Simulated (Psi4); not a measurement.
**CCSD(T)/pcseg-1 (sweep point 6) run of [NO2]+ (SMILES O=[N+]=O)**

Aim: the vertical electron affinity of [NO2]+ at CCSD(T)/pcseg-1 (sweep point 6), from 2 runs. 

The results are computed with Psi4 1.11.

## 1. The system as given

[NO2]+ has 3 atoms, charge +1, and is taken as a singlet. SMILES: `O=[N+]=O`. The coordinates come from a GFN2-xTB relaxation.

Bond lengths: O1–N2 1.091 Å, N2–O3 1.091 Å. Angles: O1–N2–O3 180.0°.

## 2. The energy at CCSD(T)/pcseg-1 (sweep point 6)

The input, calc.dat:

```
memory 1600 mb

molecule {
  1 1
  O     -0.563200     0.911190    -0.206000
  N     -0.000010    -0.000010     0.000000
  O      0.563210    -0.911180     0.206000
  symmetry c1
}

set {
  basis           pcseg-1
  puream          true
  scf_type        pk
  num_frozen_docc 3
}

result, w = energy("ccsd(t)", return_wfn=True)
```

Launch:

```bash
psi4 calc.dat calc.out -n 1
```

calc.out:

```text
Psi4 1.11 release

   => Loading Basis Set <=

    Name: PCSEG-1
    Role: ORBITAL
    Keyword: BASIS

         ---------------------------------------------------------
                                   SCF
                              RHF Reference
                        1 Threads,   1525 MiB Core
         ---------------------------------------------------------

  ==> Geometry <==

    Molecular point group: c1
    Full point group: C1

    Geometry (in Angstrom), charge = 1, multiplicity = 1:

       Center              X                  Y                   Z               Mass
    ------------   -----------------  -----------------  -----------------  -----------------
         O           -0.000014359997     0.000000640096     1.090824071279    15.994914619570
         N           -0.000014359997     0.000000640096    -0.000003328496    14.003074004430
         O            0.000026931750    -0.000001200480    -1.090821157279    15.994914619570

  Running in c1 symmetry.

  Rotational constants: A = 4052468244.93270  B =      0.44287  C =      0.44287 [cm^-1]
  Rotational constants: A = 121489941611531.92188  B =  13276.91001  C =  13276.91001 [MHz]
  Nuclear repulsion =   69.856929363039370

  Charge       = 1
  Multiplicity = 1
  Electrons    = 22
  Nalpha       = 11
  Nbeta        = 11

  ==> Algorithm <==

  SCF Algorithm Type is PK.
  DIIS enabled.
  MOM disabled.
  Fractional occupation disabled.
  Guess Type is SAD.
  Energy threshold   = 1.00e-08
  Density threshold  = 1.00e-08
  Integral threshold = 1.00e-12

  ==> Primary Basis <==

  Basis Set: PCSEG-1
    Blend: PCSEG-1
    Number of shells: 18
    Number of basis functions: 42
    Number of Cartesian functions: 45
    Spherical Harmonics?: true
    Max angular momentum: 2

  ==> Integral Setup <==

  Using in-core PK algorithm.
   Calculation information:
      Number of atoms:                   3
      Number of AO shells:              18
      Number of primitives:             39
      Number of atomic orbitals:        45
      Number of basis functions:        42

      Integral cutoff                 1.00e-12
      Number of threads:                 1

  Performing in-core PK
  Using 816312 doubles for integral storage.
  We computed 14517 shell quartets total.
  Whereas there are 14706 unique shell quartets.

  ==> DiskJK: Disk-Based J/K Matrices <==

    J tasked:                  Yes
    K tasked:                  Yes
    wK tasked:                  No
    Memory [MiB]:             1144
    Schwarz Cutoff:          1E-12

  Minimum eigenvalue in the overlap matrix is 6.3035626547E-03.
  Reciprocal condition number of the overlap matrix is 1.7109335528E-03.
    Using symmetric orthogonalization.

  ==> Pre-Iterations <==

  SCF Guess: Superposition of Atomic Densities via on-the-fly atomic UHF (no occupation information).

   -------------------------
    Irrep   Nso     Nmo
   -------------------------
     A         42      42
   -------------------------
    Total      42      42
   -------------------------

  ==> Iterations <==

                        Total Energy        Delta E     RMS |[F,P]|

   @RHF iter SAD:  -203.98129904477011   -2.03981e+02   0.00000e+00
   @RHF iter   1:  -203.47630977554755    5.04989e-01   1.46632e-02 DIIS/ADIIS
   @RHF iter   2:  -203.55335281605309   -7.70430e-02   1.03077e-02 DIIS/ADIIS
   @RHF iter   3:  -203.61486061975316   -6.15078e-02   1.63127e-03 DIIS/ADIIS
   @RHF iter   4:  -203.61626585102766   -1.40523e-03   2.34756e-04 DIIS/ADIIS
   @RHF iter   5:  -203.61633234470955   -6.64937e-05   6.43232e-05 DIIS
   @RHF iter   6:  -203.61633694037286   -4.59566e-06   7.95257e-06 DIIS
   @RHF iter   7:  -203.61633703942351   -9.90507e-08   1.25763e-06 DIIS
   @RHF iter   8:  -203.61633704141573   -1.99222e-09   4.48954e-07 DIIS
   @RHF iter   9:  -203.61633704154173   -1.25993e-10   1.04887e-07 DIIS
   @RHF iter  10:  -203.61633704154974   -8.01492e-12   6.10623e-09 DIIS
  Energy and wave function converged.

  ==> Post-Iterations <==

    Orbital Energies [Eh]
    ---------------------

    Doubly Occupied:

       1A    -21.090781     2A    -21.090695     3A    -16.302182
       4A     -2.155781     5A     -2.015368     6A     -1.271156
       7A     -1.224349     8A     -1.224349     9A     -1.190928
      10A     -0.933735    11A     -0.933735

    Virtual:

      12A     -0.216059    13A     -0.216059    14A     -0.021717
      15A      0.265148    16A      0.420658    17A      0.420658
      18A      0.503333    19A      0.552667    20A      0.575631
      21A      0.710607    22A      0.710607    23A      0.852876
      24A      0.852876    25A      1.076076    26A      1.464164
      27A      1.464164    28A      1.508713    29A      1.508713
      30A      1.587275    31A      2.047380    32A      2.047380
      33A      2.063861    34A      2.336899    35A      2.336899
      36A      2.468603    37A      2.468603    38A      2.974990
      39A      3.228514    40A      3.410876    41A      3.410876
      42A      3.585974

    Final Occupation by Irrep:
              A
    DOCC [    11 ]
    NA   [    11 ]
    NB   [    11 ]

  @RHF Final Energy:  -203.61633704154974

   => Energetics <=

    Nuclear Repulsion Energy =             69.8569293630393702
    One-Electron Energy =                -408.0804172497346372
    Two-Electron Energy =                 134.6071508451454974
    Total Energy =                       -203.6163370415497411

Computation Completed

Properties will be evaluated at   0.000000,   0.000000,   0.000000 [a0]

Properties computed using the SCF density matrix

 Multipole Moments:

 ------------------------------------------------------------------------------------
     Multipole            Electronic (a.u.)      Nuclear  (a.u.)        Total (a.u.)
 ------------------------------------------------------------------------------------

 L = 1.  Multiply by 2.5417464519 to convert [e a0] to [Debye]
 Dipole X            :         -0.0000198            0.0000001           -0.0000197
 Dipole Y            :          0.0000009           -0.0000000            0.0000009
 Dipole Z            :         -0.0000288            0.0000000           -0.0000287
 Magnitude           :                                                    0.0000349

 ------------------------------------------------------------------------------------

	total time  =          0 seconds =       0.00 minutes
 MINTS: Wrapper to libmints.

   Calculation information:
      Number of threads:                 1
      Number of atoms:                   3
      Number of AO shells:              18
      Number of SO shells:              18
      Number of primitives:             39
      Number of atomic orbitals:        45
      Number of basis functions:        42

      Number of irreps:                  1
      Integral cutoff                 1.00e-12
      Number of functions per irrep: [  42 ]

 OEINTS: Overlap, kinetic, potential, dipole, and quadrupole integrals
         stored in file 35.

      Computing two-electron integrals...done
      Computed 263531 non-zero two-electron integrals.
        Stored in file 33.

	Wfn Parameters:
	--------------------
	Wavefunction         = CCSD_T
	Number of irreps     = 1
	Number of MOs        = 42
	Number of active MOs = 39
	AO-Basis             = NONE
	Semicanonical        = false
	Reference            = RHF
	Print Level          = 1

	IRREP	# MOs	# FZDC	# DOCC	# SOCC	# VIRT	# FZVR
	-----	-----	------	------	------	------	------
	 A	   42	    3	    8	    0	    31	    0
	Transforming integrals...
	IWL integrals will be deleted.
	(OO|OO)...
	Presorting SO-basis two-electron integrals.
	Sorting File: SO Ints (nn|nn) nbuckets = 1
	Constructing frozen core operators
	Starting first half-transformation.
	Sorting half-transformed integrals.
	First half integral transformation complete.
	Starting second half-transformation.
	Two-electron integral transformation complete.
	(OO|OV)...
	Starting second half-transformation.
	Two-electron integral transformation complete.
	(OO|VV)...
	Starting second half-transformation.
	Two-electron integral transformation complete.
	(OV|OO)...
	Starting first half-transformation.
	Sorting half-transformed integrals.
	First half integral transformation complete.
	Starting second half-transformation.
	Two-electron integral transformation complete.
	(OV|OV)...
	Starting second half-transformation.
	Two-electron integral transformation complete.
	(OV|VV)...
	Starting second half-transformation.
	Two-electron integral transformation complete.
	(VV|OO)...
	Starting first half-transformation.
	Sorting half-transformed integrals.
	First half integral transformation complete.
	Starting second half-transformation.
	Two-electron integral transformation complete.
	(VV|OV)...
	Starting second half-transformation.
	Two-electron integral transformation complete.
	(VV|VV)...
	Starting second half-transformation.
	Two-electron integral transformation complete.
	Frozen core energy     =   -194.90227217304937

	Size of irrep 0 of <ab|cd> integrals:      0.924 (MW) /      7.388 (MB)
	Total:                                     0.924 (MW) /      7.388 (MB)

	Size of irrep 0 of <ia|bc> integrals:      0.238 (MW) /      1.907 (MB)
	Total:                                     0.238 (MW) /      1.907 (MB)

	Size of irrep 0 of tijab amplitudes:       0.062 (MW) /      0.492 (MB)
	Total:                                     0.062 (MW) /      0.492 (MB)

	Nuclear Rep. energy          =     69.85692936303937
	SCF energy                   =   -203.61633704154974
	One-electron energy          =   -135.24318976684634
	Two-electron energy          =     56.67219553530703
	Reference energy             =   -203.61633704154931

	total time  =          0 seconds =       0.00 minutes
            **************************
            *                        *
            *        CCENERGY        *
            *                        *
            **************************

    Nuclear Rep. energy (wfn)     =   69.856929363039370
    SCF energy          (wfn)     = -203.616337041549741
    Reference energy    (file100) = -203.616337041549315

    Input parameters:
    -----------------
    Wave function   =     CCSD_T
    Reference wfn   =     RHF
    Brueckner       =     No
    Memory (Mbytes) =     1600.0
    Maxiter         =     50
    R_Convergence   =     1.0e-07
    E_Convergence   =     1.0e-06
    Restart         =     Yes
    DIIS            =     Yes
    AO Basis        =     NONE
    ABCD            =     NEW
    Cache Level     =     2
    Cache Type      =     LOW
    Print Level     =     1
    Num. of threads =     1
    # Amps to Print =     10
    Print MP2 Amps? =     No
    Analyze T2 Amps =     No
    Print Pair Ener =     No
    Local CC        =     No
    SCS-MP2         =     False
    SCSN-MP2        =     False
    SCS-CCSD        =     False

MP2 correlation energy -0.5570365053171596
                Solving CC Amplitude Equations
                ------------------------------
  Iter             Energy              RMS        T1Diag      D1Diag    New D1Diag    D2Diag
  ----     ---------------------    ---------   ----------  ----------  ----------   --------
     0        -0.557036505317160    0.000e+00    0.000000    0.000000    0.000000    0.187757
     1        -0.499051273496045    1.077e-01    0.019289    0.049770    0.049770    0.154581
     2        -0.525314026031296    5.305e-02    0.016061    0.040920    0.040920    0.173277
     3        -0.530900208460150    1.192e-02    0.018862    0.048290    0.048290    0.179464
     4        -0.530685078969744    2.840e-03    0.019203    0.049176    0.049176    0.180600
     5        -0.530833432958556    1.017e-03    0.019346    0.049583    0.049583    0.181156
     6        -0.530829688859784    2.324e-04    0.019350    0.049615    0.049615    0.181182
     7        -0.530816929150568    7.902e-05    0.019344    0.049602    0.049602    0.181173
     8        -0.530818340454760    1.913e-05    0.019345    0.049606    0.049606    0.181176
     9        -0.530818194478524    3.747e-06    0.019345    0.049606    0.049606    0.181176
    10        -0.530817851287247    9.964e-07    0.019345    0.049606    0.049606    0.181176
    11        -0.530817976766326    3.338e-07    0.019345    0.049606    0.049606    0.181176
    12        -0.530817935375809    1.174e-07    0.019345    0.049606    0.049606    0.181176
    13        -0.530817940407782    2.700e-08    0.019345    0.049606    0.049606    0.181176

    Iterations converged.

    Largest TIA Amplitudes:
              4   1        -0.0485932949
              3   0        -0.0485932948
              6   9        -0.0126176248
              7  10         0.0126176248
              6  16        -0.0109511739
              7  17         0.0109511738
              1  13         0.0097488386
              2   2         0.0095398436
              5  13        -0.0083157191
              5   3        -0.0080818855

    Largest TIjAb Amplitudes:
      6   6   1   1        -0.0935012238
      7   7   0   0        -0.0935012236
      6   7   1   0         0.0661989736
      7   6   0   1         0.0661989736
      4   4   1   1        -0.0568955415
      3   3   0   0        -0.0568955414
      3   4   0   1        -0.0368030323
      4   3   1   0        -0.0368030323
      2   2   0   0        -0.0265901495
      2   2   1   1        -0.0265901495

    SCF energy       (wfn)                    = -203.616337041549741
    Reference energy (file100)                = -203.616337041549315

    Opposite-spin MP2 correlation energy      =   -0.396893203883074
    Same-spin MP2 correlation energy          =   -0.160143301434086
    Singles MP2 correlation energy            =   -0.000000000000000
    MP2 correlation energy                    =   -0.557036505317160
      * MP2 total energy                      = -204.173373546866486

    Opposite-spin CCSD correlation energy     =   -0.402305357499171
    Same-spin CCSD correlation energy         =   -0.128512582908611
    Singles CCSD correlation energy           =    0.000000000000000
    CCSD correlation energy                   =   -0.530817940407782
      * CCSD total energy                     = -204.147154981957101

            **************************
            *                        *
            *        CCTRIPLES       *
            *                        *
            **************************

    Wave function   =    CCSD_T
    Reference wfn   =      RHF

    Nuclear Rep. energy (wfn)                =   69.856929363039370
    SCF energy          (wfn)                = -203.616337041549741
    Reference energy    (file100)            = -203.616337041549315
    CCSD energy         (file100)            =   -0.530817940407782
    Total CCSD energy   (file100)            = -204.147154981957101

    Number of ijk index combinations:              120
    Approx. words needed per explicit thread:          119164
    Number of threads for explicit ijk threading:    1

    MKL num_threads set to 1 for explicit threading.

    (T) energy                                =   -0.025653263068608
      * CCSD(T) total energy                  = -204.172808245025692

    Psi4 run time: 0:00:01.26
```

Run time: 1.9 s. Hardware: 1 thread of Intel Xeon 6975P-C (Granite Rapids), shared host; peak memory 0.21 GiB.

(Continued in part 2 of 2.)
